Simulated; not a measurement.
Gas-phase electronic energies from the program, PBE0-D4/def2-TZVP geometries. CCSD(T)/CBS adds triple-zeta CCSD(T) − MP2 to the extrapolated MP2 energy (def2 sets, frozen cores). This one scheme is used for every species. Functionals use def2-TZVPP. One conformer a species, not always the lowest.

Consider the formal hydrolysis of a C–N bond: `NCOCN` + H₂O → `NCOCO` + NH₃.

```tsv
level	ΔE (kJ/mol)	difference from CCSD(T)/CBS
PBE0-D4	22.0	-2.1
ωB97M-V	20.1	-4.0
B2PLYP	20.9	-3.2
PBE	20.6	-3.5
r2SCAN	19.9	-4.2
PBE0	21.4	-2.7
HF/def2-TZVPP	17.1	-7.0
MP2/def2-TZVPP	25.4	1.3
SCS-MP2/def2-TZVPP	22.9	-1.2
CCSD/def2-TZVPP	21.7	-2.4
CCSD(T)/def2-TZVPP	21.9	-2.2
MP2/def2-QZVPP	26.8	2.7
SCS-MP2/def2-QZVPP	24.2	0.1
HF/CBS(def2)	17.2	-6.9
MP2/CBS(def2)	27.7	3.6
CCSD/CBS(def2)	23.9	-0.2
CCSD(T)/CBS	24.1	0
```

Largest T1 diagnostic among the species: 0.011.

In def2-TZVPP, CCSD(T) changes the Hartree–Fock value by +4.8 kJ/mol (the triples alone add +0.2 kJ/mol) and MP2 changes it by +8.4 kJ/mol.

CCSD(T)/CBS has its own doubt, a few kJ/mol and more with outer-core shells, so smaller differences from it don't rank the levels.

Wall times of runs on species here (3 to 13 atoms): B97M-V/def2-TZVPP single point (2 runs), 0.55 to 1.2 s each on 2 threads; CCSD(T)/def2-TZVPP single point (4 runs), 0.3 s to 3.2 min each on 2 to 4 threads. They ran on various AMD EPYC, Arm Neoverse and Intel Xeon processors (where recorded). Some hosts were shared with other jobs. The program was a development build.
